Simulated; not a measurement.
**One shape, several levels: SiS (SMILES [Si-]#[S+])**

Wanted: a comparison of 6 runs (UHF/STO-3G, PBE0/STO-3G, UPBE/STO-3G, wB97M-V/STO-3G, CCSDT(Q)/STO-3G, FCI/STO-3G) of SiS. 

The results are computed with an electronic-structure code.

48 further runs of the same task are left out: 13 that didn't finish, 35 set aside as unsound or not needed.

### Step 1. Starting point

SiS has 2 atoms, charge 0, and is taken as a singlet. As SMILES, `[Si-]#[S+]`. The S2–Si1 distance was set to 2.412 Å, away from the relaxed value.

Bond lengths: Si1–S2 2.412 Å.

### Step 2. A single-point energy at UHF/STO-3G (run 1)

File in.yaml:

```yaml
crystal:
  periodic: [false, false, false]
  atoms:
    - symbol: Si
      position_ang: [0.000000, 0.000000, -0.482379]
    - symbol: S
      position_ang: [0.000000, 0.000000, 1.929321]
basis:
  gaussian:
    orbitals: STO-3G
magnetization:
  spin_polarized: true
  initial_magnetization: 0
hamiltonian:
  xc: hf
accuracy: high
```

On the command line:

```
dft run in.yaml --threads 1 --pin off --max-ram 2610MiB --events-out events.jsonl --progress --plain --runs-dir runs
```

The program printed:

```text
Warning: RAYON_NUM_THREADS=1 ignored (pool sized by the plan → 1); use --threads N
Functional definition: HF
  name "HF"
  exchange = exact_x
  correlation = 0
291 factors; integrals over basis functions are off by at most 9.1e-9 eV
mean field evaluation 1: about -18456.7501 eV, gradient 2.3e1 eV
mean field evaluation 2: about -18456.7674 eV, gradient 2.3e1 eV
mean field evaluation 4: about -18465.4367 eV, gradient 4.1e0 eV
mean field evaluation 8: about -18465.7153 eV, gradient 4.9e-2 eV
mean field evaluation 16: about -18465.7062 eV, gradient 9.1e-2 eV
mean field evaluation 32: about -18465.6899 eV, gradient 1.2e0 eV
mean field evaluation 64: about -18465.3062 eV, gradient 8.6e0 eV
mean field evaluation 96: about -18467.2382 eV, gradient 7.1e-1 eV
mean field evaluation 128: about -18465.7495 eV, gradient 5.7e0 eV
mean field evaluation 160: about -18467.0540 eV, gradient 6.7e-1 eV
mean field evaluation 192: about -18465.6382 eV, gradient 1.5e0 eV
mean field evaluation 224: about -18465.7063 eV, gradient 3.6e-5 eV
mean field -18467.57702498 eV, -678.6709378946 hartree, gradient 2.1e-8 eV, S^2 1.010172; 14 other end points of the search recorded, 0 dependent functions left out
reference -18467.57702498 eV, -678.6709378946 hartree; 15, 15 occupied and 3, 3 virtual orbitals, 291 factors
Total energy: -18467.57702498 eV, -678.6709378946 hartree
```

Wall time 0.87 s (1 thread of Arm Neoverse N1, shared host).

### Step 3. A single-point energy at PBE0/STO-3G (run 2)

File run.yaml:

```yaml
crystal:
  periodic: [false, false, false]
  atoms:
    - {symbol: Si, position_ang: [0.000000, 0.000000, -0.482379]}
    - {symbol: S, position_ang: [0.000000, 0.000000, 1.929321]}
basis:
  gaussian: {orbitals: STO-3G}
total_charge: 0
hamiltonian: {xc: {name: PBE0}}
accuracy: high
```

On the command line:

```
dft run run.yaml --threads 1 --pin off --max-ram 2610MiB --events-out events.jsonl --progress --plain --runs-dir runs
```

The program printed:

```text
Warning: RAYON_NUM_THREADS=1 ignored (pool sized by the plan → 1); use --threads N
Functional definition: PBE0
  name "PBE0"
  parameter a = 0.25
  parameter kappa = 0.804
  parameter beta = 0.06672455060314922
  exchange = (1 - a)*pbe_x(kappa = kappa, mu = beta*pi^2/3) + a*exact_x
  correlation = pbe_c(beta = beta)
291 factors; integrals over basis functions are off by at most 9.1e-9 eV
mean field evaluation 1: about -18481.9028 eV, gradient 3.5e1 eV
mean field evaluation 2: about -18378.6861 eV, gradient 8.8e1 eV
mean field evaluation 4: about -18482.3550 eV, gradient 3.5e1 eV
mean field evaluation 8: about -18482.5102 eV, gradient 3.4e1 eV
mean field evaluation 16: about -18490.9965 eV, gradient 1.5e-7 eV
mean field -18490.99653303 eV, -679.5315889411 hartree, gradient 4.4e-9 eV, S^2 0.000000; 0 other end points of the search recorded, 0 dependent functions left out
reference -18490.99653412 eV, -679.5315889814 hartree; 15, 15 occupied and 3, 3 virtual orbitals, 291 factors
Total energy: -18490.99653412 eV, -679.5315889814 hartree
```

Run time: 1.1 s. Hardware: 1 thread of Arm Neoverse N1, shared host.

Runs 3 to 5 aren't shown in full; the table further down has their settings and results.

### Step 4. A single-point energy at FCI/STO-3G (run 6)

Changes to run.yaml since step 3:

```diff
@@ -7,4 +7,3 @@
   gaussian: {orbitals: STO-3G}
-total_charge: 0
-hamiltonian: {xc: {name: PBE0}}
+correlation: {method: fci, frozen_orbitals: {S: 5, Si: 5}}
 accuracy: high
```

On the command line:

```
dft run run.yaml --threads 1 --pin off --max-ram 2610MiB --events-out events.jsonl --progress --plain --runs-dir runs
```

The program printed:

```text
Warning: RAYON_NUM_THREADS=1 ignored (pool sized by the plan → 1); use --threads N
[... 4 set-up lines as earlier in the session ...]
291 factors; integrals over basis functions are off by at most 9.1e-9 eV
mean field evaluation 1: about -18456.7501 eV, gradient 3.3e1 eV
mean field evaluation 2: about -18456.7674 eV, gradient 3.2e1 eV
mean field evaluation 4: about -18465.4367 eV, gradient 5.8e0 eV
mean field evaluation 8: about -18465.7153 eV, gradient 6.9e-2 eV
mean field evaluation 16: about -18460.4929 eV, gradient 8.3e-1 eV
mean field evaluation 32: about -18465.5535 eV, gradient 4.3e0 eV
mean field -18465.70625918 eV, -678.6021885197 hartree, gradient 7.1e-8 eV, S^2 0.000000; 2 other end points of the search recorded, 0 dependent functions left out; unrestricted orbitals would lower it
unrestricted determinant -18467.57702498 eV, -678.6709378946 hartree, S^2 1.0102
10 core orbitals not correlated: weight in the atoms' cores, before any rotation towards them, 1.000 or more for the frozen orbitals, at most 0.000 for the correlated occupied ones
reference -18465.70625918 eV, -678.6021885197 hartree; 5, 5 occupied and 3, 3 virtual orbitals, 291 factors
state -18469.98501479 eV, -678.7594298879 hartree
Total energy: -18469.98501479 eV, -678.7594298879 hartree
```

Run time: 0.49 s. Hardware: 1 thread of Arm Neoverse N1, shared host.

### Step 5. All runs side by side

| run | level | frozen core orbitals | energy (Eh) | wall time |
| --- | --- | --- | --- | --- |
| 1 | UHF/STO-3G | – | -678.670938 | 0.87 s |
| 2 | PBE0/STO-3G | – | -679.531589 | 1.1 s |
| 3 | UPBE/STO-3G | – | -679.460303 | 2.3 s |
| 4 | wB97M-V/STO-3G | – | -679.830798 | 15 s |
| 5 | CCSDT(Q)/STO-3G | 10 | -678.772558 | 0.88 s |
| 6 | FCI/STO-3G | 10 | -678.759430 | 0.49 s |

### Step 6. Outcome

| quantity | value |
| --- | --- |
| run 6: total energy | -678.75943 Eh |
| run 6: correlation energy (10 core orbitals frozen) | -157.2 mEh |

Against full CI in this basis: UHF +88.5 mEh; CCSDT(Q) -13.1 mEh. Totals of different functionals can't be ranked against each other. In run 5 the log says that unrestricted orbitals would lower the reference, so the values rest on an unstable closed-shell determinant (other closed-shell runs at this shape may share the fault). In runs 1, 2, 3, 4, 5, 6 the basis is minimal, so the values are rough. Spin contamination of the reference: run 1 ⟨S²⟩ = 1.01. Where it is this large, the reference is a mixture of spin states, and values that rest on it are in doubt. All runs together took 20 s, the longest 15 s.
